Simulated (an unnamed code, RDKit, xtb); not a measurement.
Molecule: water, H2O, net charge 0, singlet state. SMILES: O

Atoms: O1, H2, H3. Bonds: O1-H2, O1-H3.

Optimised bond lengths (Å) and angles (degrees) at several levels: GFN-FF with xtb; UFF with RDKit; GFN1-xTB with xtb; PBE/def2-TZVP with the unnamed code; B3LYP-D3(BJ)/def2-TZVP with the unnamed code.

```json
[
 {"coordinate": "O1-H2", "GFN-FF": "0.971", "UFF": "0.990", "GFN1-xTB": "0.958", "PBE/def2-TZVP": "0.971", "B3LYP-D3(BJ)/def2-TZVP": "0.963"},
 {"coordinate": "H2-O1-H3", "GFN-FF": "106.1", "UFF": "104.5", "GFN1-xTB": "107.1", "PBE/def2-TZVP": "104.3", "B3LYP-D3(BJ)/def2-TZVP": "105.2"}
]
```
